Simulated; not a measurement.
in.yaml

```yaml
crystal:
  periodic: [false, false, false]
  atoms:
    - {symbol: B, position_ang: [0.000000, 0.000000, 1.219195]}
    - {symbol: B, position_ang: [0.000000, 0.000000, -1.562805]}
    - {symbol: H, position_ang: [0.000000, 1.023985, 1.842751]}
    - {symbol: H, position_ang: [0.000000, -1.023985, 1.842751]}
basis:
  gaussian: {orbitals: 6-31G}
magnetization: {spin_polarized: true, initial_magnetization: 0}
correlation: {method: ccsdt_q, electrons: outside_noble_gas}
```

```sh
$ dft run in.yaml --threads 1 --pin off --events-out ev --progress --plain --max-ram 4096MiB --backend cpu
```

Output:

```
499 factors; integrals over basis functions are off by at most 1.8e-7 eV
mean field evaluation 1: about -1365.7454 eV, gradient 9.4e0 eV
mean field evaluation 2: about -1365.7422 eV, gradient 9.3e0 eV
mean field evaluation 4: about -1367.3487 eV, gradient 1.4e0 eV
mean field evaluation 8: about -1367.3837 eV, gradient 6.2e-4 eV
mean field evaluation 16: about -1367.4227 eV, gradient 3.2e-1 eV
mean field evaluation 32: about -1367.4607 eV, gradient 1.2e-1 eV
mean field evaluation 64: about -1367.7857 eV, gradient 1.4e-1 eV
mean field evaluation 96: about -1367.7859 eV, gradient 6.0e-1 eV
mean field evaluation 128: about -1367.5895 eV, gradient 4.9e-2 eV
mean field evaluation 160: about -1367.7861 eV, gradient 2.2e-2 eV
...
cycle  37  -3.49907628 eV  change   -8.2e-7 eV  update   1.3e-6
cycle  38  -3.49907690 eV  change   -6.1e-7 eV  update   9.9e-7
cycle  39  -3.49907751 eV  change   -6.1e-7 eV  update   8.0e-7
cycle  40  -3.49907858 eV  change   -1.1e-6 eV  update   6.6e-7
cycle  41  -3.49907938 eV  change   -8.0e-7 eV  update   4.8e-7
cycle  42  -3.49907990 eV  change   -5.2e-7 eV  update   3.8e-7
cycle  43  -3.49908020 eV  change   -3.0e-7 eV  update   3.0e-7
cycle  44  -3.49908042 eV  change   -2.2e-7 eV  update   2.4e-7
cycle  45  -3.49908071 eV  change   -2.9e-7 eV  update   2.0e-7
cycle  46  -3.49908103 eV  change   -3.2e-7 eV  update   1.4e-7
perturbative correction -0.00755563 eV, -0.0002776644 hartree
Total energy: -1371.30985709 eV, -50.3947077407 hartree
```

For the same geometry and basis full CI lies 0.2 meV higher. The determinant has ⟨S²⟩ = 0.74, so this isn't a pure spin state.

Ran on 1 thread of AMD EPYC 7R13, shared host: 5.5 s wall, 0.15 GiB peak host memory.
